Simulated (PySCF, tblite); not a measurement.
# cyclopropyl methyl ether (C4H8O): isotopologues and vibrational averages

How do isotopes change the rotational constants and shieldings of cyclopropyl methyl ether (C4H8O) (`COC1CC1`)?

Computed with tblite 0.8.0 (tight binding) and PySCF 2.14.0 (DFT, with response routines of our own); each step states its level. Atoms count from 0 throughout.

## 1. The molecule as given

13 atoms, charge 0, multiplicity 1; geometry from: force field or distance geometry start.

Bonds of the start (Å): C0–H5 1.14, C0–H6 1.09, C0–H7 1.08, C0–O1 1.37, C2–C3 1.50, C2–C4 1.52, C2–H8 1.14, C3–C4 1.52, C3–H10 1.14, C3–H9 1.09, C4–H11 1.13, C4–H12 1.10, O1–C2 1.30.

## 2. GFN2-xTB relaxation, lowest of a short conformer search

The job: settings as JSON, then the geometry in Å.

```
{"job": {"xc": "GFN2-xTB", "basis": "xTB", "kind": "relax"}, "charge": 0, "multiplicity": 1}
C      1.945800     0.325200    -0.832300
O      1.011600    -0.280700    -0.029100
C     -0.247500     0.028400    -0.060500
C     -1.150100     0.261600     1.110900
C     -1.414900    -0.916600     0.189800
H      1.917400     1.455100    -0.701700
H      2.962300     0.049300    -0.544600
H      1.830800     0.100800    -1.880100
H     -0.479800     0.819700    -0.843000
H     -1.955000     0.988400     1.186000
H     -0.797800    -0.120600     2.121700
H     -2.370600    -0.791100    -0.406200
H     -1.269900    -1.917700     0.618000
```

The run is started by

```
$ OMP_NUM_THREADS=1 python ens_run.py task.json out
```

One launch serves the whole session.

Output:

```text
step      E/eV     max force
  0    -452.85710    5.460
  1    -453.34269    1.017
  2    -453.39703    0.617
  3    -453.43436    0.408
  4    -453.45136    0.422
  5    -453.48391    0.579
  6    -453.50350    0.497
  7    -453.51392    0.277
  8    -453.51964    0.180
  9    -453.52390    0.170
 10    -453.52774    0.170
 11    -453.53035    0.114
 12    -453.53216    0.104
 13    -453.53376    0.112
 14    -453.53514    0.102
 15    -453.53598    0.063
 16    -453.53644    0.055
 17    -453.53674    0.042
 18    -453.53699    0.040
 19    -453.53718    0.035
 20    -453.53735    0.037
 21    -453.53754    0.045
 22    -453.53775    0.052
 23    -453.53796    0.052
 24    -453.53814    0.050
 25    -453.53831    0.039
 26    -453.53850    0.047
 27    -453.53874    0.055
 28    -453.53895    0.052
 29    -453.53910    0.038
 30    -453.53919    0.019
 31    -453.53926    0.024
 32    -453.53934    0.024
 33    -453.53941    0.029
 34    -453.53949    0.031
 35    -453.53959    0.032
 36    -453.53975    0.040
 37    -453.53999    0.045
 38    -453.54027    0.044
 39    -453.54053    0.034
 40    -453.54075    0.044
 41    -453.54100    0.064
 42    -453.54135    0.067
 43    -453.54179    0.064
 44    -453.54229    0.075
 45    -453.54299    0.079
 46    -453.54406    0.118
 47    -453.54480    0.152
 48    -453.54553    0.107
 49    -453.54660    0.057
 50    -453.54706    0.078
 51    -453.54766    0.093
 52    -453.54852    0.101
 53    -453.55017    0.142
 54    -453.55277    0.168
 55    -453.53187    0.793
 56    -453.55521    0.121
 57    -453.55659    0.118
 58    -453.54987    0.582
 59    -453.56000    0.117
 60    -453.56225    0.118
 61    -453.55603    0.642
 62    -453.56704    0.103
 63    -453.56990    0.100
 64    -453.56717    0.658
 65    -453.57784    0.134
 66    -453.58176    0.154
 67    -453.58238    0.632
 68    -453.59299    0.152
 69    -453.59727    0.164
 70    -453.59705    0.609
 71    -453.60648    0.130
 72    -453.60943    0.124
 73    -453.61208    0.301
 74    -453.61526    0.101
 75    -453.61656    0.086
 76    -453.61875    0.083
 77    -453.61949    0.088
 78    -453.62053    0.088
 79    -453.62124    0.074
 80    -453.62180    0.083
 81    -453.62227    0.087
 82    -453.62282    0.087
 83    -453.62347    0.074
 84    -453.62414    0.061
 85    -453.62466    0.057
 86    -453.62502    0.048
 87    -453.62530    0.050
 88    -453.62557    0.049
 89    -453.62582    0.041
 90    -453.62602    0.035
 91    -453.62622    0.031
 92    -453.62642    0.035
 93    -453.62663    0.042
 94    -453.62684    0.035
 95    -453.62704    0.036
 96    -453.62724    0.035
 97    -453.62745    0.042
 98    -453.62771    0.052
 99    -453.62806    0.048
100    -453.62844    0.041
101    -453.62872    0.028
102    -453.62882    0.015
103    -453.62885    0.013
104    -453.62886    0.011
105    -453.62888    0.011
106    -453.62889    0.010
107    -453.62890    0.008
108    -453.62891    0.005
109    -453.62891    0.004
```

The energy fell by 0.772 eV, and the atoms moved 0.57 Å (root mean square).

## 3. Tight optimisation and Hessian

The job: settings as JSON, then the geometry in Å.

```
{"job": {"xc": "B3LYP", "basis": "pcSseg-1", "grid": 2, "temperatures": [200, 700], "kind": "geom"}, "charge": 0, "multiplicity": 1}
C      1.841374     0.393076    -0.605321
O      0.869163    -0.618777    -0.489178
C     -0.429027    -0.122252    -0.404478
C     -0.965485     0.341678     0.921411
C     -1.438415    -0.950242     0.319592
H      1.833156     1.058742     0.265441
H      2.804365    -0.109012    -0.671645
H      1.680425     0.993858    -1.509018
H     -0.743949     0.422950    -1.294584
H     -1.637817     1.185484     0.939385
H     -0.307936     0.278791     1.774640
H     -2.437847    -1.006229    -0.082468
H     -1.085559    -1.866121     0.765312
```

Output:

```text
step   0  E = -6323.6857852 eV  max force = 0.36943
step   1  E = -6323.7008067 eV  max force = 0.06760
step   2  E = -6323.7010708 eV  max force = 0.01414
step   3  E = -6323.7010918 eV  max force = 0.00530
step   4  E = -6323.7010943 eV  max force = 0.00112
step   5  E = -6323.7010943 eV  max force = 0.00112
step   6  E = -6323.7010944 eV  max force = 0.00019
harmonic wavenumbers (cm-1): 125.4 199.5 262.3 410.2 482.9 754.4 814.8 822.2 947.0 971.1 1043.5 1065.6 1093.1 1120.6 1168.3 1179.6 1189.0 1230.7 1250.6 1384.9 1440.5 1470.3 1479.4 1495.3 1504.1 2971.8 3024.5 3068.0 3110.3 3115.1 3118.0 3193.5 3207.8
```

Run time: 12 min. Hardware: 1 thread of Arm Neoverse V1, shared host; peak memory 0.57 GiB.

## 4. Displacements along the modes, parent

The job: settings as JSON, then the geometry in Å.

```
{"job": {"xc": "B3LYP", "basis": "pcSseg-1", "grid": 2, "temperatures": [200, 700], "kind": "vib", "mass_numbers": [12, 16, 12, 12, 12, 1, 1, 1, 1, 1, 1, 1, 1]}, "charge": 0, "multiplicity": 1}
C      1.845329     0.388305    -0.607629
O      0.858177    -0.619779    -0.474757
C     -0.439540    -0.109119    -0.402114
C     -0.972630     0.349233     0.931477
C     -1.439271    -0.953497     0.310220
H      1.836954     1.080479     0.248117
H      2.813345    -0.117392    -0.651638
H      1.704741     0.971052    -1.531646
H     -0.757943     0.435014    -1.296185
H     -1.658126     1.193158     0.964241
H     -0.298520     0.275422     1.781267
H     -2.448023    -1.016788    -0.089894
H     -1.062046    -1.874142     0.747628
```

Output:

```text
mode    cm-1    km/mol   phi_rrr   E(+)/cm-1  E(-)/cm-1
  1    125.44     3.73      13.5      26.10      25.23
  2    199.52     1.22      15.6      59.32      58.42
  3    262.32     1.91      12.5      48.21      47.12
  4    410.23     7.96     -23.1      73.25      75.01
  5    482.86     0.47     -25.7      86.23      87.92
  6    754.41     5.83     -50.2     134.83     138.45
  7    814.80     6.71      35.5     148.54     146.00
  8    822.19    11.70      44.7     150.44     147.15
  9    947.01    15.88    -146.9     165.32     175.90
 10    971.09    22.39     -19.4     174.16     175.57
 11   1043.46    10.91     -48.9     187.34     190.85
 12   1065.59     2.39     -22.6     192.03     193.56
 13   1093.12    54.70     158.8     202.80     191.28
 14   1120.65    17.24       7.2     202.91     202.60
 15   1168.32    25.66     -22.4     209.75     211.27
 16   1179.55     5.45     -29.7     211.61     213.86
 17   1189.03     2.15       0.4     214.46     214.11
 18   1230.72     3.32     113.0     225.71     217.56
 19   1250.58    70.41     -81.6     222.38     228.13
 20   1384.89    45.49       8.8     250.10     249.40
 21   1440.52     4.03       4.7     259.65     259.29
 22   1470.33     2.59     -45.0     263.18     266.40
 23   1479.43     7.39     -29.8     265.29     267.45
 24   1495.30    27.83      66.7     271.60     266.83
 25   1504.14     5.59       4.4     270.98     270.66
 26   2971.85    61.84   -1234.8     492.94     581.73
 27   3024.49    57.17     325.9     559.21     535.83
 28   3067.98    32.44   -1969.6     487.29     628.59
 29   3110.30     8.46    1209.5     605.69     518.74
 30   3115.10    25.14    1750.8     628.51     502.89
 31   3117.95     4.84    1238.4     608.07     519.04
 32   3193.54     1.97    -139.6     571.72     581.63
 33   3207.85    10.42     159.4     585.00     573.49
```

Run time: 14 min. Hardware: 1 thread of Arm Neoverse V1, shared host; peak memory 0.58 GiB.

## 5. Displacements along the modes, 13C at atom 4

The job, as its differences from that of step 4:

```diff
@@ -1,2 +1,2 @@
-{"job": {"xc": "B3LYP", "basis": "pcSseg-1", "grid": 2, "temperatures": [200, 700], "kind": "vib", "mass_numbers": [12, 16, 12, 12, 12, 1, 1, 1, 1, 1, 1, 1, 1]}, "charge": 0, "multiplicity": 1}
+{"job": {"xc": "B3LYP", "basis": "pcSseg-1", "grid": 2, "temperatures": [200, 700], "kind": "vib", "mass_numbers": [12, 16, 12, 12, 13, 1, 1, 1, 1, 1, 1, 1, 1]}, "charge": 0, "multiplicity": 1}
 C      1.845329     0.388305    -0.607629
```

Output:

```text
mode    cm-1    km/mol   phi_rrr   E(+)/cm-1  E(-)/cm-1
  1    125.11     3.74     -13.2      25.18      26.05
  2    199.51     1.21     -15.5      58.45      59.36
  3    261.11     1.91     -12.0      46.91      47.97
  4    408.75     7.85      23.4      74.74      72.96
  5    479.77     0.56      23.4      87.28      85.76
  6    752.36     5.98      54.5     138.17     134.24
  7    811.64     7.21     -34.9     145.47     147.95
  8    817.83    10.71     -39.2     146.60     149.49
  9    941.68    14.84     148.6     175.00     164.30
 10    966.62    20.47      -0.2     174.06     174.05
 11   1041.13    13.76      71.2     191.00     185.87
 12   1057.04     1.33       9.5     191.39     190.81
 13   1090.63    56.16    -167.2     190.55     202.66
 14   1119.10    15.18      -4.9     202.50     202.63
 15   1166.82    23.75       9.5     210.52     209.88
 16   1178.95     3.48      16.4     213.32     211.94
 17   1183.74     4.28      -3.8     213.03     213.59
 18   1224.48     7.01    -114.9     216.36     224.67
 19   1249.83    70.75      82.4     228.04     222.22
 20   1384.49    45.96      -9.0     249.33     250.05
 21   1438.26     4.04       8.1     259.34     258.78
 22   1469.28     3.75      42.5     266.11     263.07
 23   1479.43     7.32      27.9     267.38     265.36
 24   1492.20    28.62     -41.0     267.18     270.10
 25   1501.38     2.27     -59.3     268.21     272.48
 26   2971.85    61.85    1234.8     581.73     492.94
 27   3024.48    57.17    -325.9     535.83     559.21
 28   3067.95    32.34    1967.7     628.51     487.34
 29   3109.59    10.76    -419.4     546.08     576.24
 30   3112.79     4.04     967.8     596.50     526.88
 31   3115.11    23.93    1754.4     628.65     502.77
 32   3186.87     0.79     116.6     579.67     571.17
 33   3201.16    11.62    -173.8     571.76     584.25
```

Run time: 14 min. Hardware: 1 thread of Arm Neoverse V1, shared host; peak memory 0.58 GiB.

## 6. Vibrational averages by isotopologue

The job: settings as JSON, then the geometry in Å.

```
{"job": {"xc": "B3LYP", "basis": "pcSseg-1", "grid": 2, "temperatures": [200, 700], "kind": "iso"}, "charge": 0, "multiplicity": 1}
C      1.845329     0.388305    -0.607629
O      0.858177    -0.619779    -0.474757
C     -0.439540    -0.109119    -0.402114
C     -0.972630     0.349233     0.931477
C     -1.439271    -0.953497     0.310220
H      1.836954     1.080479     0.248117
H      2.813345    -0.117392    -0.651638
H      1.704741     0.971052    -1.531646
H     -0.757943     0.435014    -1.296185
H     -1.658126     1.193158     0.964241
H     -0.298520     0.275422     1.781267
H     -2.448023    -1.016788    -0.089894
H     -1.062046    -1.874142     0.747628
```

Output:

```text
parent
  Be/MHz 13056.898 3479.475 3113.05
  B0/MHz 12954.668 3441.523 3080.265
  ZPE/cm-1 24857.3
  <sigma>(0 K)/ppm 114.786 270.439 116.770 168.799 167.221 27.650 27.358 27.701 27.978 30.613 30.453 30.341 30.220
13C at atom 4
  Be/MHz 12957.82 3418.99 3059.469
  B0/MHz 12855.265 3382.081 3027.52
  ZPE/cm-1 24815.5
  <sigma>(0 K)/ppm 114.786 270.441 116.784 168.820 167.227 27.651 27.358 27.701 27.979 30.614 30.455 30.343 30.222
```

Rotational constants (MHz) at equilibrium and in the ground state:

| isotopologue | Be | B0 | zero-point change (cm⁻¹) |
| --- | --- | --- | --- |
| parent | 13056.9, 3479.5, 3113.1 | 12954.7, 3441.5, 3080.3 | 0.0 |
| 13C at atom 4 | 12957.8, 3419.0, 3059.5 | 12855.3, 3382.1, 3027.5 | -41.8 |

Shieldings of the first species (ppm): at equilibrium, the vibrational parts at 0 K, and the averages:

| atom | equilibrium | anharmonic | harmonic | 0 K | 200 K | 700 K |
| --- | --- | --- | --- | --- | --- | --- |
| C0 | 119.46 | 0.39 | -5.07 | 114.79 | 114.68 | 113.93 |
| O1 | 286.87 | -2.20 | -14.23 | 270.44 | 271.60 | 273.86 |
| C2 | 122.02 | -1.66 | -3.59 | 116.77 | 116.61 | 114.87 |
| C3 | 174.11 | -1.09 | -4.22 | 168.80 | 168.74 | 167.75 |
| C4 | 172.46 | -1.07 | -4.17 | 167.22 | 167.10 | 165.90 |
| H5 | 28.33 | 0.06 | -0.74 | 27.65 | 27.63 | 27.47 |
| H6 | 28.02 | 0.07 | -0.74 | 27.36 | 27.35 | 27.27 |
| H7 | 28.36 | 0.07 | -0.73 | 27.70 | 27.69 | 27.57 |
| H8 | 28.65 | -0.22 | -0.45 | 27.98 | 27.97 | 27.84 |
| H9 | 31.34 | -0.15 | -0.58 | 30.61 | 30.61 | 30.50 |
| H10 | 31.17 | -0.14 | -0.58 | 30.45 | 30.43 | 30.27 |
| H11 | 31.06 | -0.14 | -0.58 | 30.34 | 30.34 | 30.25 |
| H12 | 30.92 | -0.14 | -0.56 | 30.22 | 30.22 | 30.13 |

Isotope effects on the shieldings at 0 K (ppb; positive means more shielded):

| atom | 13C at atom 4 |
| --- | --- |
| C0 | 0 |
| O1 | 2 |
| C2 | 14 |
| C3 | 21 |
| C4 | 7 |
| H5 | 0 |
| H6 | 0 |
| H7 | 0 |
| H8 | 1 |
| H9 | 2 |
| H10 | 2 |
| H11 | 2 |
| H12 | 2 |

## 7. What came out

| quantity | value |
| --- | --- |
| point group | C1 |
| B0 of the first species | 12954.7, 3441.5, 3080.3 MHz |
| zero-point energy | 24857 cm⁻¹ |
| zero-point change of σ(O1) | -16.43 ppm |

Zero-point motion changes the shielding of O1 most, by -16.43 ppm. The largest secondary isotope effect is 21 ppb on C3, 1 bond from the change (13C at atom 4). The job flags a low mode; perturbation theory is less sure for low modes. Internal rotors are held in one well.
